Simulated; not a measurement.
## Body-centred tetragonal In: elastic constant C13 by level of theory

No measured elastic constant is used here.

Put these levels in order of the elastic constant C13 that they give for body-centred tetragonal In, smallest first: PBE, PBEsol at the measured cell, r²SCAN+rVV10.

PBE (33.8 GPa), PBEsol at the measured cell (39.1 GPa), r²SCAN+rVV10 (44.6 GPa)

Unless a cell is named, each level is at its own relaxed cell (PBE 27.47, r²SCAN+rVV10 25.67 Å³/atom).

Values are at the level's own equilibrium cell; PBEsol at the measured cell. Cutoffs differ between the levels. The program's density-functional and Hartree–Fock values are scalar-relativistic unless marked +SOC, with PAW data made under PBE.
